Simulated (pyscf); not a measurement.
Thermochemistry of product channels of H₃C–Ga(OH)–OH + hydrogen (H₂) on the singlet surface, in kcal/mol, from ωB97M-D3(BJ)/def2-TZVP energies (ideal gas, 1 atm, RRHO with modes under 100 cm⁻¹ raised to 100, one conformer, R ln 2 for chiral ones without a mode under 150 cm⁻¹). Single points on ωB97X-D3(BJ)/def2-SVP structures (PySCF, gas phase). That of H₃C–Ga(OH)–OH is not quite a minimum: it keeps one soft imaginary mode (29i cm⁻¹).

| products | ΔE | ΔH(298 K) | ΔG(600 K) | ΔG(1200 K) |
|---|---|---|---|---|
| H₃C–GaH–OH + water (H₂O) | +10.7 | +13.0 | +9.4 | +7.6 |
| HO–GaH–OH + methane (CH₄) | -8.2 | -5.7 | -6.7 | -5.5 |

These are energies of the channels, which say nothing of barriers. Elements up to Kr have no core potential and no relativistic terms here.
